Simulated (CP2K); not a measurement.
# CH5OSi (SMILES [CH2]O[SiH3]): IPEA1-xTB

Aim: the energy change on altering one bond length of CH5OSi at IPEA1-xTB, from 2 runs. 

The results are computed with CP2K 2026.2.

3 further runs of the same task are left out: 1 that didn't finish, 2 set aside as unsound or not needed.

### 1 The structure to begin with

The species is CH5OSi (8 atoms), meant as a doublet with charge 0. SMILES: `[CH2]O[SiH3]`. The coordinates come from a GFN2-xTB relaxation. This is one conformer, not always the lowest.

Bond lengths: C1–O2 1.332 Å, O2–Si3 1.623 Å, C1–H4 1.072 Å, C1–H5 1.073 Å, Si3–H6 1.463 Å, Si3–H7 1.461 Å, Si3–H8 1.461 Å. Angles: C1–O2–Si3 139.9°, O2–C1–H4 116.8°, O2–C1–H5 120.2°, O2–Si3–H6 111.7°, O2–Si3–H7 104.7°, O2–Si3–H8 104.9°, H4–C1–H5 122.5°, H6–Si3–H7 111.2°, H6–Si3–H8 111.3°, H7–Si3–H8 112.7°.

### 2 Energy and forces at IPEA1-xTB

Contents of calc.inp:

```
&FORCE_EVAL
   METHOD QS
   &DFT
      MULTIPLICITY 2
      LSD T
      &QS
         METHOD XTB
         EPS_DEFAULT 1.0E-10
         &XTB
            GFN_TYPE TBLITE
            &TBLITE
               METHOD IPEA1
            &END TBLITE
            CHECK_ATOMIC_CHARGES F
         &END XTB
      &END QS
      # cluster boundary conditions
      &POISSON
         PERIODIC NONE
         POISSON_SOLVER ANALYTIC
      &END POISSON
      &SCF
         SCF_GUESS ATOMIC
         EPS_SCF 1.0E-07
         MAX_SCF 150
         ADDED_MOS 2
         &DIAGONALIZATION
            ALGORITHM STANDARD
         &END DIAGONALIZATION
         &MIXING
            METHOD DIRECT_P_MIXING
            ALPHA 0.4
         &END MIXING
      &END SCF
      &PRINT
         &MOMENTS
            PERIODIC F
            REFERENCE COM
            MAX_MOMENT 1
         &END MOMENTS
         &MO ON
            ENERGIES T
            OCCUPATION_NUMBERS T
            NDIGITS 6
            &EACH
               QS_SCF 0
            &END EACH
            ADD_LAST NUMERIC
         &END MO
         &HIRSHFELD OFF
         &END HIRSHFELD
      &END PRINT
   &END DFT
   # structure
   &SUBSYS
      # vacuum box
      &CELL
         ABC 10.7 11.6 12.2
         PERIODIC NONE
      &END CELL
      &COORD
         SCALED T
         C    0.39756075   0.57925172   0.41621639
         O    0.45078224   0.49033966   0.46722705
         Si   0.49160935   0.45046121   0.58961393
         H    0.39182710   0.57453190   0.32858852
         H    0.37368131   0.65567241   0.46106230
         H    0.46204299   0.53856379   0.67141148
         H    0.62631869   0.43108534   0.58243033
         H    0.42174486   0.34432759   0.60971885
      &END COORD
   &END SUBSYS
   &PRINT
      &FORCES ON
      &END FORCES
   &END PRINT
&END FORCE_EVAL
&GLOBAL
   PROJECT_NAME calc
   RUN_TYPE ENERGY_FORCE
   PRINT_LEVEL MEDIUM
&END GLOBAL
```

Launch:

```console
$ OMP_NUM_THREADS=1 cp2k.psmp calc.inp > calc.out
```

Output:

```text
CP2K| version string:                                       CP2K version 2026.2
[...]
 GLOBAL| Method name                                                        CP2K
[...]
 GLOBAL| Run type                                                   ENERGY_FORCE
[...]
                             - Atoms:                                          8
[...]
                             - Spherical basis functions:                     29
[...]
 Number of electrons:                                                         10
[...]
  *** SCF run converged in    17 steps ***
[...]
  Fermi energy:                                                -0.30173891239956
[...]
 TB_DIPOLE| Moment [Debye]         -0.35167710       0.75201995      -0.27376417
 TB_DIPOLE| Derivative [a.u.]       0.00000000       0.00000000       0.00000000
[...]
 ENERGY| Total FORCE_EVAL ( QS ) energy [hartree]            -11.861903952344626
 FORCES| Atomic forces [hartree/bohr]
 FORCES|   Atom     x               y               z               |f|
 FORCES|      1 -6.71803308E-03  1.98725668E-03 -1.96524477E-02   2.08638410E-02
 FORCES|      2  5.58170250E-03 -4.31707415E-04  4.00448759E-02   4.04343153E-02
 FORCES|      3  2.93992363E-03 -7.77292628E-03 -1.17881115E-02   1.44229368E-02
 FORCES|      4 -8.98239107E-04  2.94983482E-03 -6.97268131E-03   7.62408313E-03
 FORCES|      5 -4.94657949E-04  3.78838635E-03  1.40560614E-03   4.07090730E-03
 FORCES|      6  3.43665693E-03 -1.01153057E-02 -7.54140766E-03   1.30768058E-02
 FORCES|      7 -1.13071849E-02  3.00568016E-04  4.01626356E-03   1.20030473E-02
 FORCES|      8  7.45983197E-03  9.29389354E-03  4.87902589E-04   1.19274305E-02
 FORCES| Sum     2.08166817E-17  1.37043155E-16 -1.74502340E-16
 FORCES| Total atomic force                                       2.22856965E-16
[...]
```

It took 1.1 s on 1 thread of Intel Xeon Platinum 8488C (Sapphire Rapids), shared host; peak memory 0.19 GiB.

### 3 The distorted shape

Contents of calc.inp:

```
&GLOBAL
  PROJECT_NAME calc
  RUN_TYPE ENERGY_FORCE
  PRINT_LEVEL MEDIUM
&END GLOBAL

&FORCE_EVAL
  METHOD QUICKSTEP
  &DFT
    MULTIPLICITY 2
    UKS T
    &QS
      METHOD XTB
      EPS_DEFAULT 1.0E-10
      &XTB
        GFN_TYPE TBLITE
        &TBLITE
          METHOD IPEA1
        &END TBLITE
        CHECK_ATOMIC_CHARGES F
      &END XTB
    &END QS
    &POISSON
      PERIODIC NONE
      POISSON_SOLVER ANALYTIC
    &END POISSON
    &SCF
      SCF_GUESS ATOMIC
      EPS_SCF 1.0E-07
      MAX_SCF 150
      ADDED_MOS 2
      &DIAGONALIZATION
        ALGORITHM STANDARD
      &END DIAGONALIZATION
      &MIXING
        METHOD DIRECT_P_MIXING
        ALPHA 0.4
      &END MIXING
    &END SCF
    &PRINT
      &MOMENTS
        PERIODIC F
        REFERENCE COM
        MAX_MOMENT 1
      &END MOMENTS
      &MO ON
        ENERGIES T
        OCCUPATION_NUMBERS T
        NDIGITS 6
        &EACH
          QS_SCF 0
        &END EACH
        ADD_LAST NUMERIC
      &END MO
      &HIRSHFELD OFF
      &END HIRSHFELD
    &END PRINT
  &END DFT
  &SUBSYS
    &CELL
      ABC 11.1 12.1 13.7
      PERIODIC NONE
    &END CELL
    &COORD
      SCALED T
      C    0.38157392   0.59509256   0.37089518
      O    0.43287752   0.50985455   0.41632073
      Si   0.51159005   0.43339256   0.63429679
      H    0.37604689   0.59056777   0.29286161
      H    0.35855500   0.66835537   0.41083095
      H    0.48308914   0.51785455   0.70713839
      H    0.64144500   0.41481736   0.62789971
      H    0.44424320   0.33164463   0.65220044
    &END COORD
  &END SUBSYS
  &PRINT
    &FORCES ON
    &END FORCES
  &END PRINT
&END FORCE_EVAL
```

Launch:

```console
$ OMP_NUM_THREADS=1 cp2k.psmp -i calc.inp -o calc.out
```

Output:

```text
CP2K| version string:                                       CP2K version 2026.2
[...]
 GLOBAL| Method name                                                        CP2K
[...]
 GLOBAL| Run type                                                   ENERGY_FORCE
[...]
                             - Atoms:                                          8
[...]
                             - Spherical basis functions:                     29
[...]
 Number of electrons:                                                         10
[...]
  *** SCF run converged in    41 steps ***
[...]
  Fermi energy:                                                -0.32772412103747
[...]
 TB_DIPOLE| Moment [Debye]         -1.05005881       1.92687155      -1.44661466
 TB_DIPOLE| Derivative [a.u.]       0.00000000       0.00000000       0.00000000
[...]
 ENERGY| Total FORCE_EVAL ( QS ) energy [hartree]            -11.670819387554131
 FORCES| Atomic forces [hartree/bohr]
 FORCES|   Atom     x               y               z               |f|
 FORCES|      1  9.27069833E-02 -1.46450817E-01  8.50606989E-02   1.93074465E-01
 FORCES|      2 -7.26801879E-02  1.25911744E-01 -6.29975726E-02   1.58445167E-01
 FORCES|      3 -3.65224551E-03  5.32985377E-03 -1.15560409E-02   1.32396495E-02
 FORCES|      4 -8.47936665E-03  7.68405003E-03 -9.83147272E-03   1.50864886E-02
 FORCES|      5 -7.79507640E-03  8.12584751E-03  7.20311049E-04   1.12832381E-02
 FORCES|      6  4.49312430E-03 -1.21852728E-02 -6.95397443E-03   1.47318295E-02
 FORCES|      7 -1.39453102E-02  4.08387141E-04  4.62837804E-03   1.46989911E-02
 FORCES|      8  9.35207906E-03  1.11762075E-02  9.29672619E-04   1.46025097E-02
 FORCES| Sum     5.03069808E-17  1.04083409E-17  2.08058397E-16
 FORCES| Total atomic force                                       2.14306842E-16
[...]
```

Wall time 1.2 s (1 thread of Intel Xeon Platinum 8488C (Sapphire Rapids), shared host); peak memory 0.19 GiB.

### 4 Outcome

At IPEA1-xTB:

| quantity | value |
| --- | --- |
| first shape: total energy | -11.86190 Eh |
| first shape: dipole moment (from atomic charges alone) | 0.87 D |
| first shape: HOMO energy (highest over α and β) | -8.69 eV |
| first shape: LUMO energy (lowest over α and β) | -7.73 eV |
| first shape: largest force on an atom | 2.079 eV/Å |
| distorted shape: total energy | -11.67082 Eh |
| distorted shape: dipole moment (from atomic charges alone) | 2.63 D |
| distorted shape: HOMO energy (highest over α and β) | -9.13 eV |
| distorted shape: LUMO energy (lowest over α and β) | -8.70 eV |
| distorted shape: largest force on an atom | 9.928 eV/Å |
| energy change with the O2–Si3 bond stretched from 1.623 to 3.246 Å | 5.200 eV |

With the O2–Si3 bond stretched from 1.623 to 3.246 Å the energy rises by 5.20 eV (502 kJ/mol). The first shape isn't relaxed at this level, so the change isn't measured from a minimum. The largest force (first shape) is 2.08 eV/Å: the shape isn't a stationary point for this species at this level. The dipole (first shape) comes from point charges on the atoms alone, without atomic dipoles, so it is partial. The dipole (distorted shape) comes from point charges on the atoms alone, without atomic dipoles, so it is partial.
